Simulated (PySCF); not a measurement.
Donors bound to Al(F)3. Gas-phase values, no solvent. One relaxed conformer stands for each flexible species; it need not be the lowest. Strings in code marks are SMILES.

The dipole moment from two functionals at the same geometries (B3LYP-D3(BJ)/def2-SVP), both in PySCF: PBE-D3(BJ)/def2-TZVP and B3LYP-D3(BJ)/def2-TZVP. B3LYP has the VWN-RPA correlation part, as in Gaussian. 

```csv
species,PBE-D3(BJ)/def2-TZVP (D)
free base H2O,2.05
free base N(CH3)3,0.34
adduct with CH3CN,9.67
free base CH3OH (`OC`),1.59
```

Problem. What does B3LYP-D3(BJ)/def2-TZVP give for each?

Solution. 
- free base H2O: 2.10
- free base N(CH3)3: 0.42
- adduct with CH3CN: 9.85
- free base CH3OH (`OC`): 1.67
Over these rows, drawn at random from the members with no instability flagged (it was tested for open shells, ions and some series alone), PBE minus B3LYP-D3(BJ): mean -0.09 D, from -0.18 D to -0.05 D.
